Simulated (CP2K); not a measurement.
# C2H3O+ (SMILES CC#[O+]) at Pade/SZV-MOLOPT-SR-GTH (core potential), part 2 of 2

CP2K 2026.2.

**3. The distorted shape, same level**

File job.inp:

```
&FORCE_EVAL
  METHOD QS
  &DFT
    BASIS_SET_FILE_NAME BASIS_MOLOPT
    POTENTIAL_FILE_NAME GTH_POTENTIALS
    CHARGE 1
    &QS
      METHOD GPW
      EPS_DEFAULT 1.0E-10
    &END QS
    &MGRID
      CUTOFF 400
      REL_CUTOFF 50
      NGRIDS 4
    &END MGRID
    &POISSON
      PERIODIC NONE
      POISSON_SOLVER MULTIPOLE
    &END POISSON
    &SCF
      SCF_GUESS ATOMIC
      EPS_SCF 1.0E-06
      MAX_SCF 100
      ADDED_MOS 10
      &DIAGONALIZATION
        ALGORITHM STANDARD
      &END DIAGONALIZATION
      &MIXING
        METHOD BROYDEN_MIXING
        ALPHA 0.2
        NBUFFER 4
      &END MIXING
    &END SCF
    &XC
      &XC_FUNCTIONAL PADE
      &END XC_FUNCTIONAL
    &END XC
    &PRINT
      &MOMENTS
        PERIODIC F
        REFERENCE COM
        MAX_MOMENT 1
      &END MOMENTS
      &MO ON
        ENERGIES T
        OCCUPATION_NUMBERS T
        NDIGITS 6
        &EACH
          QS_SCF 0
        &END EACH
        ADD_LAST NUMERIC
      &END MO
      &HIRSHFELD OFF
      &END HIRSHFELD
    &END PRINT
  &END DFT
  &SUBSYS
    &CELL
      ABC 9.7 9.7 9.1
      PERIODIC NONE
    &END CELL
    &COORD
      C     -0.332024     0.165496    -0.273756
      C      0.607276    -0.735504     0.288844
      O      1.343476    -1.440904     0.729544
      H     -0.084124     0.304196    -1.334356
      H     -1.334524    -0.268904    -0.164656
      H     -0.252100     1.261200     0.348500
    &END COORD
    &TOPOLOGY
      &CENTER_COORDINATES
      &END CENTER_COORDINATES
    &END TOPOLOGY
    &KIND C
      BASIS_SET SZV-MOLOPT-SR-GTH-q4
      POTENTIAL GTH-PADE-q4
    &END KIND
    &KIND O
      BASIS_SET SZV-MOLOPT-SR-GTH-q6
      POTENTIAL GTH-PADE-q6
    &END KIND
    &KIND H
      BASIS_SET SZV-MOLOPT-SR-GTH-q1
      POTENTIAL GTH-PADE-q1
    &END KIND
  &END SUBSYS
&END FORCE_EVAL

&GLOBAL
  PROJECT job
  RUN_TYPE ENERGY
  PRINT_LEVEL MEDIUM
&END GLOBAL
```

Launch:

```console
OMP_NUM_THREADS=1 cp2k.psmp -i job.inp > job.out 2>&1
```

Log:

```text
CP2K| version string:                                       CP2K version 2026.2
 CP2K| Input file name                                                   job.inp

 GLOBAL| Basis set file name                                        BASIS_MOLOPT
 GLOBAL| Potential file name                                      GTH_POTENTIALS
 GLOBAL| Coordinate file name                                      __STD_INPUT__
 GLOBAL| Method name                                                        CP2K
 GLOBAL| Project name                                                        job
 GLOBAL| Run type                                                         ENERGY
 GLOBAL| FFT library                                                       FFTW3
 GLOBAL| Diagonalization library                                       ScaLAPACK
 GLOBAL| Global print level                                               MEDIUM
 GLOBAL| Total number of message passing processes                             1
 GLOBAL| Number of threads for this process                                    1
 GLOBAL| CPU model name                                                  UNKNOWN

 CELL| Volume [angstrom^3]:                                           856.219000
 CELL| Vector a [angstrom]:       9.700     0.000     0.000   |a| =     9.700000
 CELL| Vector b [angstrom]:       0.000     9.700     0.000   |b| =     9.700000
 CELL| Vector c [angstrom]:       0.000     0.000     9.100   |c| =     9.100000
 CELL| Angle (b,c), alpha [degree]:                                    90.000000
 CELL| Angle (a,c), beta  [degree]:                                    90.000000
 CELL| Angle (a,b), gamma [degree]:                                    90.000000
 CELL| Numerically orthorhombic:                                             YES
 CELL| Periodicity                                                          NONE

 GENERATE|  Preliminary Number of Bonds generated:                             0
 GENERATE|  Achieved consistency in connectivity generation.

 PW_GRID| Information for grid number                                          1
 PW_GRID| Cutoff [a.u.]                                                     33.8
 PW_GRID| spherical cutoff:                                                   NO
 PW_GRID|   Bounds   1              0      49                Points:          50
 PW_GRID|   Bounds   2              0      49                Points:          50
 PW_GRID|   Bounds   3              0      49                Points:          50
 PW_GRID| Volume element (a.u.^3)  0.4622E-01     Volume (a.u.^3)      5778.0523
 PW_GRID| Grid span                                                    HALFSPACE

 *** WARNING in qs_environment.F:2210 :: More added MOs requested than     ***
 *** available. The full set of unoccupied MOs will be used. Use           ***
 *** 'ADDED_MOS -1' to always use all available MOs and to get rid of this ***
 *** warning.                                                              ***

 DFT| Spin restricted Kohn-Sham (RKS) calculation                            RKS
 DFT| Multiplicity                                                             1
 DFT| Number of spin states                                                    1
 DFT| Charge                                                                   1
 DFT| Self-interaction correction (SIC)                                       NO
 DFT| Cutoffs: density                                              1.000000E-10
 DFT|          gradient                                             1.000000E-10
 DFT|          tau                                                  1.000000E-10
 DFT|          cutoff_smoothing_range                               0.000000E+00
 DFT| XC density smoothing                                                  NONE
 DFT| XC derivatives                                                          PW

 FUNCTIONAL| PADE:

 QS| Method:                                                                 GPW
 QS| Density plane wave grid type                        NON-SPHERICAL FULLSPACE
 QS| Number of grid levels:                                                    4
 QS| Density cutoff [a.u.]:                                                200.0
 QS| Multi grid cutoff [a.u.]: 1) grid level                               200.0
 QS|                           2) grid level                                66.7
 QS|                           3) grid level                                22.2
 QS|                           4) grid level                                 7.4
 QS| Grid level progression factor:                                          3.0
 QS| Relative density cutoff [a.u.]:                                        25.0
 QS| Interaction thresholds: eps_pgf_orb:                                1.0E-05
 QS|                         eps_filter_matrix:                          0.0E+00
 QS|                         eps_core_charge:                            1.0E-12
 QS|                         eps_rho_gspace:                             1.0E-10
 QS|                         eps_rho_rspace:                             1.0E-10
 QS|                         eps_gvg_rspace:                             1.0E-05
 QS|                         eps_ppl:                                    1.0E-02
 QS|                         eps_ppnl:                                   1.0E-07

 ATOMIC KIND INFORMATION

  1. Atomic kind: C                                     Number of atoms:       2

     Orbital Basis Set                                      SZV-MOLOPT-SR-GTH-q4

[... 162 lines left out ...]
 Energy components [Hartree]           Total Energy ::           -5.203769106903
[... 1 line left out ...]
                                     Kinetic Energy ::            4.436946353555
[... 2 lines left out ...]
                                        Core Energy ::           -8.622900759898
[... 1 line left out ...]
                                     Coulomb Energy ::            4.968311535227
[... 1 line left out ...]
                       Local Pseudopotential Energy ::          -13.648615018058
[... 22 lines left out ...]
                  Iteration          Convergence                     Energy [au]
[... 4 lines left out ...]
                                        Band Energy ::           -2.136736949465
[... 1 line left out ...]
                                   Potential Energy ::          -27.620497670312
[... 2 lines left out ...]
                                          XC Energy ::           -3.178950412391
[... 1 line left out ...]
                       Total Pseudopotential Energy ::          -38.230330262842
[... 1 line left out ...]
                    Nonlocal Pseudopotential Energy ::            1.294459584137
[... 24 lines left out ...]
 Energy components [Hartree]           Total Energy ::           -0.372474116344
[... 1 line left out ...]
                                     Kinetic Energy ::            0.795946116619
[... 2 lines left out ...]
                                        Core Energy ::           -0.452545141516
[... 1 line left out ...]
                                     Coulomb Energy ::            0.394487272483
[... 1 line left out ...]
                       Local Pseudopotential Energy ::           -1.259976600556
[... 21 lines left out ...]
  Step     Update method      Time    Convergence         Total energy    Change
[... 3 lines left out ...]
  Decoupling Energy:                                               0.0883800762
[... 3 lines left out ...]
  Decoupling Energy:                                               0.0885844515
[... 3 lines left out ...]
  Decoupling Energy:                                               0.0888916476
[... 3 lines left out ...]
  Decoupling Energy:                                               0.0890547566
[... 3 lines left out ...]
  Decoupling Energy:                                               0.0891689452
[... 3 lines left out ...]
  Decoupling Energy:                                               0.0891852055
[... 3 lines left out ...]
  Decoupling Energy:                                               0.0891726762
[... 3 lines left out ...]
  Decoupling Energy:                                               0.0891706023
[... 3 lines left out ...]
  Decoupling Energy:                                               0.0891715409
[... 3 lines left out ...]
  Decoupling Energy:                                               0.0891720145
[... 3 lines left out ...]
  Decoupling Energy:                                               0.0891721156
[... 3 lines left out ...]
  Decoupling Energy:                                               0.0891720351
[... 3 lines left out ...]
  Decoupling Energy:                                               0.0891720357
[... 2 lines left out ...]
  *** SCF run converged in    26 steps ***

  Electronic density on regular grids:        -16.0000000000       -0.0000000000
  Core density on regular grids:               16.9999999989       -0.0000000011
  Total charge density on r-space grids:        0.9999999989
  Total charge density g-space grids:           0.9999999989

  Overlap energy of the core charge distribution:               0.00001187537010
  Self energy of the core charge distribution:                -71.12136149949642
  Core Hamiltonian energy:                                     19.81685942204157
  Hartree energy:                                              29.96101401474864
  Exchange-correlation energy:                                 -7.25415225452892

  Total energy:                                               -28.59762844186502

 MO| EIGENVALUES AND OCCUPATION NUMBERS
 MO|
 MO|  Index      Eigenvalue [a.u.]        Eigenvalue [eV]             Occupation
 MO|      1              -1.509637             -41.079323               2.000000
 MO|      2              -1.060317             -28.852705               2.000000
 MO|      3              -0.816138             -22.208255               2.000000
[... 11 lines of this table left out ...]
 MO|     15               0.455801              12.402977               0.000000
 MO| Sum:                                                              16.000000
 MO| E(Fermi):           -0.672953 a.u.        -18.311981 eV
 MO| Band gap:            0.246473 a.u.          6.706874 eV

 !-----------------------------------------------------------------------------!
                     Mulliken Population Analysis

 #  Atom  Element  Kind  Atomic population                           Net charge
       1     C        1          4.328065                             -0.328065
       2     C        1          3.367394                              0.632606
       3     O        2          6.161587                             -0.161587
       4     H        3          0.723802                              0.276198
       5     H        3          0.723753                              0.276247
       6     H        3          0.695399                              0.304601
 # Total charge                             16.000000                  1.000000

 !-----------------------------------------------------------------------------!

 ELECTRIC/MAGNETIC MOMENTS
  Reference Point [Bohr]             10.17157548      8.07968963      9.63919458
  Charges
    Electronic=    -16.00000000    Core=    17.00000000    Total=     1.00000000
  Dipoles are based on the traditional operator.
  Dipole moment [Debye]
    X= -0.2976976E+01 Y=  0.3195618E+01 Z= -0.1617821E+01  Total=      4.6574359

 ENERGY| Total FORCE_EVAL ( QS ) energy [hartree]            -28.597628441865020

 MEMORY| Estimated peak process memory [MiB]                                1031

 -------------------------------------------------------------------------------
 ----                             MULTIGRID INFO                            ----
 -------------------------------------------------------------------------------
 count for grid        1:           1749          cutoff [a.u.]          200.00
 count for grid        2:            767          cutoff [a.u.]           66.67
 count for grid        3:            433          cutoff [a.u.]           22.22
 count for grid        4:            128          cutoff [a.u.]            7.41
 total gridlevel count  :           3077

 -------------------------------------------------------------------------------
 -                                                                             -
 -                                T I M I N G                                  -
 -                                                                             -
 -------------------------------------------------------------------------------
 SUBROUTINE                       CALLS  ASD         SELF TIME        TOTAL TIME
                                MAXIMUM       AVERAGE  MAXIMUM  AVERAGE  MAXIMUM
 CP2K                                 1  1.0    0.093    0.093   13.193   13.193
 qs_energies                          1  2.0    0.000    0.000   12.623   12.623
 scf_env_do_scf                       1  3.0    0.000    0.000   12.091   12.091
 scf_env_do_scf_inner_loop           26  4.0    0.002    0.002   12.091   12.091
 fft_wrap_pw1pw2                    291  9.0    0.005    0.005    7.428    7.428
 fft_wrap_pw1pw2_200                132  9.4    0.064    0.064    6.926    6.926
 qs_ks_update_qs_env                 26  5.0    0.000    0.000    5.630    5.630
 rebuild_ks_matrix                   26  6.0    0.000    0.000    5.629    5.629
 qs_ks_build_kohn_sham_matrix        26  7.0    0.003    0.003    5.629    5.629
 fft3d_s                            292 11.0    4.136    4.136    4.145    4.145
 qs_rho_update_rho_low               27  5.0    0.000    0.000    3.874    3.874
 calculate_rho_elec                  27  6.0    0.146    0.146    3.874    3.874
 density_rs2pw                       27  7.0    0.001    0.001    3.450    3.450
 gspace_mixing                       25  5.0    0.135    0.135    2.758    2.758
 sum_up_and_integrate                26  8.0    0.000    0.000    2.645    2.645
 -------------------------------------------------------------------------------

 -------------------------------------------------------------------------------
```

Wall time 14 s (1 thread of Arm Neoverse V1, shared host); peak memory 1 GiB.

**4. Results**

What follows sums up all 2 parts.

Level: Pade/SZV-MOLOPT-SR-GTH (core potential).

| quantity | value |
| --- | --- |
| first shape: total energy | -28.60694 Eh |
| first shape: HOMO energy | -19.12 eV |
| first shape: LUMO energy | -11.86 eV |
| first shape: HOMO–LUMO gap | 7.27 eV |
| distorted shape: total energy | -28.59763 Eh |
| distorted shape: HOMO energy | -18.31 eV |
| distorted shape: LUMO energy | -11.61 eV |
| distorted shape: HOMO–LUMO gap | 6.71 eV |
| energy change with the C1–H6 bond stretched from 1.098 to 1.263 Å | 0.253 eV |

**Reading.** With the C1–H6 bond stretched from 1.098 to 1.263 Å the energy rises by 0.25 eV (24.4 kJ/mol). The first shape isn't relaxed at this level, so the change isn't measured from a minimum. The minimal basis adds a large error of its own.
